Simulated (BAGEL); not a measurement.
# C3H6S2 (1,2-dithiolane) at HF/def2-SVP (density fitting with cc-pvqz-jkfit)

Aim: the vertical ionisation energy of C3H6S2 (1,2-dithiolane) at HF/def2-SVP (density fitting with cc-pvqz-jkfit), from 2 runs. 

The results are computed with BAGEL 1.2.2.

## 1. The structure to begin with

The species is C3H6S2 (11 atoms), meant as a singlet with charge 0. As SMILES, `C1CSSC1`. The shape is that of a PBE0-D4/def2-TZVP optimisation. This is one conformer, not always the lowest.

Bond lengths: C1–C2 1.538 Å, C2–S3 1.809 Å, S3–S4 2.051 Å, C1–C5 1.537 Å, S4–C5 1.809 Å, C1–H6 1.092 Å, C1–H7 1.092 Å, C2–H8 1.091 Å, C2–H9 1.092 Å, C5–H10 1.092 Å, C5–H11 1.091 Å. Some angles: C1–C2–S3 108.9°, C2–C1–C5 111.8°, C2–S3–S4 91.1°, S3–S4–C5 91.1°, C1–C5–S4 108.9°, C1–C2–H8 110.9°, C1–C2–H9 112.3°, S3–C2–H8 108.4°, S3–C2–H9 107.5°, C2–C1–H6 110.1°.

## 2. The energy at HF/def2-SVP (density fitting with cc-pvqz-jkfit)

Contents of job.json:

```json
{ "bagel": [

{
  "title": "molecule",
  "basis": "svp",
  "df_basis": "cc-pvqz-jkfit",
  "angstrom": "true",
  "geometry": [
    { "atom": "C", "xyz": [   -0.396550,    0.604500,    0.214440 ] },
    { "atom": "C", "xyz": [   -0.012890,   -0.551730,    1.152530 ] },
    { "atom": "S", "xyz": [    1.365860,   -1.467590,    0.422440 ] },
    { "atom": "S", "xyz": [    0.497060,   -1.377810,   -1.432750 ] },
    { "atom": "C", "xyz": [    0.126470,    0.379240,   -1.213670 ] },
    { "atom": "H", "xyz": [    0.010150,    1.545120,    0.591820 ] },
    { "atom": "H", "xyz": [   -1.484250,    0.701350,    0.205070 ] },
    { "atom": "H", "xyz": [   -0.849150,   -1.238940,    1.286410 ] },
    { "atom": "H", "xyz": [    0.310830,   -0.198400,    2.133780 ] },
    { "atom": "H", "xyz": [   -0.608550,    0.656870,   -1.972070 ] },
    { "atom": "H", "xyz": [    1.041010,    0.947370,   -1.387980 ] }
  ]
},
{ "title": "hf" },
{ "title": "print", "file": "orbitals.molden", "orbitals": "true" }

]}
```

Command:

```
$ BAGEL_NUM_THREADS=1 BAGEL job.json > job.out
```

What it wrote:

```text
* using 1 threads per process

  ===============================================================
  ===============================================================

  *** Geometry ***

  { "atom" : "C", "xyz" : [     -0.749371,      1.142339,      0.405233 ] },
  { "atom" : "C", "xyz" : [     -0.024359,     -1.042619,      2.177966 ] },
  { "atom" : "S", "xyz" : [      2.581101,     -2.773343,      0.798296 ] },
  { "atom" : "S", "xyz" : [      0.939307,     -2.603684,     -2.707505 ] },
  { "atom" : "C", "xyz" : [      0.238994,      0.716660,     -2.293504 ] },
  { "atom" : "H", "xyz" : [      0.019181,      2.919854,      1.118378 ] },
  { "atom" : "H", "xyz" : [     -2.804826,      1.325359,      0.387526 ] },
  { "atom" : "H", "xyz" : [     -1.604661,     -2.341257,      2.430963 ] },
  { "atom" : "H", "xyz" : [      0.587384,     -0.374922,      4.032260 ] },
  { "atom" : "H", "xyz" : [     -1.149993,      1.241304,     -3.726672 ] },
  { "atom" : "H", "xyz" : [      1.967224,      1.790270,     -2.622902 ] },

  Number of auxiliary basis functions:      920

  Since a DF basis is specified, we compute 2- and 3-index integrals:
    o Being stored without compression. Storage requirement is 0.086 GB

  Number of basis functions:      108
  Number of electrons      :       56

    * METHOD: MOLECULE                             1.13

  *** RHF ***

  === Nuclear Repulsion ===
   298.7616835526

      * DIIS with orbital gradients will be used.

  === RHF iteration (svp) ===
      0       -911.68781666          0.01066204           0.29
      1       -911.78576677          0.00518224           0.28
      2       -911.80597482          0.00141466           0.28
      3       -911.80825169          0.00022825           0.29
      4       -911.80830847          0.00005495           0.29
      5       -911.80831422          0.00001426           0.28
      6       -911.80831460          0.00000352           0.28
      7       -911.80831463          0.00000108           0.29
      8       -911.80831463          0.00000038           0.29
      9       -911.80831463          0.00000017           0.28
     10       -911.80831463          0.00000006           0.28
     11       -911.80831463          0.00000003           0.28
     12       -911.80831463          0.00000001           0.29
    * SCF iteration converged.

    * Permanent dipole moment:
           (    0.588397,    -0.898902,    -0.319055) a.u.

    * METHOD: HF                                   4.19

    * METHOD: PRINT                                0.03

  ===============================================================
```

It took 5.7 s on 1 thread of Arm Neoverse V1, shared host; peak memory 0.27 GiB.

## 3. The doublet cation at the same level

Contents of input.json:

```json
{ "bagel" : [

{
  "title" : "molecule",
  "basis" : "svp",
  "df_basis" : "cc-pvqz-jkfit",
  "angstrom" : true,
  "geometry" : [
    { "atom" : "C", "xyz" : [   -0.396550,    0.604500,    0.214440 ] },
    { "atom" : "C", "xyz" : [   -0.012890,   -0.551730,    1.152530 ] },
    { "atom" : "S", "xyz" : [    1.365860,   -1.467590,    0.422440 ] },
    { "atom" : "S", "xyz" : [    0.497060,   -1.377810,   -1.432750 ] },
    { "atom" : "C", "xyz" : [    0.126470,    0.379240,   -1.213670 ] },
    { "atom" : "H", "xyz" : [    0.010150,    1.545120,    0.591820 ] },
    { "atom" : "H", "xyz" : [   -1.484250,    0.701350,    0.205070 ] },
    { "atom" : "H", "xyz" : [   -0.849150,   -1.238940,    1.286410 ] },
    { "atom" : "H", "xyz" : [    0.310830,   -0.198400,    2.133780 ] },
    { "atom" : "H", "xyz" : [   -0.608550,    0.656870,   -1.972070 ] },
    { "atom" : "H", "xyz" : [    1.041010,    0.947370,   -1.387980 ] }
  ]
},
{
  "title" : "uhf",
  "charge" : 1,
  "nopen" : 1
},
{
  "title" : "print",
  "file" : "orbitals.molden",
  "orbitals" : true
}

]}
```

Command:

```
$ BAGEL_NUM_THREADS=1 BAGEL input.json > input.out
```

What it wrote:

```text
* using 1 threads per process

  ===============================================================
  ===============================================================

  *** Geometry ***

  { "atom" : "C", "xyz" : [     -0.749371,      1.142339,      0.405233 ] },
  { "atom" : "C", "xyz" : [     -0.024359,     -1.042619,      2.177966 ] },
  { "atom" : "S", "xyz" : [      2.581101,     -2.773343,      0.798296 ] },
  { "atom" : "S", "xyz" : [      0.939307,     -2.603684,     -2.707505 ] },
  { "atom" : "C", "xyz" : [      0.238994,      0.716660,     -2.293504 ] },
  { "atom" : "H", "xyz" : [      0.019181,      2.919854,      1.118378 ] },
  { "atom" : "H", "xyz" : [     -2.804826,      1.325359,      0.387526 ] },
  { "atom" : "H", "xyz" : [     -1.604661,     -2.341257,      2.430963 ] },
  { "atom" : "H", "xyz" : [      0.587384,     -0.374922,      4.032260 ] },
  { "atom" : "H", "xyz" : [     -1.149993,      1.241304,     -3.726672 ] },
  { "atom" : "H", "xyz" : [      1.967224,      1.790270,     -2.622902 ] },

  Number of auxiliary basis functions:      920

  Since a DF basis is specified, we compute 2- and 3-index integrals:
    o Being stored without compression. Storage requirement is 0.086 GB

  Number of basis functions:      108
  Number of electrons      :       56

    * METHOD: MOLECULE                             1.15

  *** Open-shell HF ***

  === Nuclear Repulsion ===
   298.7616835526

      * DIIS with orbital gradients will be used.

  === UHF iteration (svp) ===
      0       -911.36671293          0.02303424           0.57
      1       -911.49479639          0.01048974           0.57
      2       -911.51647049          0.00539968           0.56
      3       -911.52294185          0.00095419           0.59
      4       -911.52348519          0.00029342           0.58
      5       -911.52357146          0.00010157           0.60
      6       -911.52362656          0.00007043           0.59
      7       -911.52366069          0.00005341           0.60
      8       -911.52369457          0.00002799           0.58
      9       -911.52370299          0.00000900           0.60
[... 24 lines of this table left out ...]
     34       -911.52370370          0.00000002           0.54
     35       -911.52370370          0.00000002           0.56
     36       -911.52370370          0.00000002           0.54
     37       -911.52370370          0.00000001           0.56
    * SCF iteration converged.

    * S^2 (UHF) is 0.7746

    * Permanent dipole moment:
           (    0.355000,    -0.542320,    -0.191876) a.u.

    * METHOD: UHF                                 22.22

    * METHOD: PRINT                                0.03

  ===============================================================
```

It took 24 s on 1 thread of Arm Neoverse V1, shared host; peak memory 0.28 GiB.

## 4. Outcome

Level: HF/def2-SVP (density fitting with cc-pvqz-jkfit).

| quantity | value |
| --- | --- |
| singlet C3H6S2: total energy | -911.80831 Eh |
| singlet C3H6S2: dipole moment | 2.85 D |
| singlet C3H6S2: HOMO energy | -8.75 eV |
| singlet C3H6S2: LUMO energy | 3.90 eV |
| singlet C3H6S2: HOMO–LUMO gap | 12.65 eV |
| doublet cation: total energy | -911.52370 Eh |
| doublet cation: ⟨S²⟩ | 0.775 |
| vertical ionisation energy (to the doublet cation) | 7.745 eV |

**Reading.** Removing an electron at fixed nuclei costs 7.74 eV (179 kcal/mol). The negative HOMO energy of the first species, 8.75 eV, lies 1.00 eV above that difference.
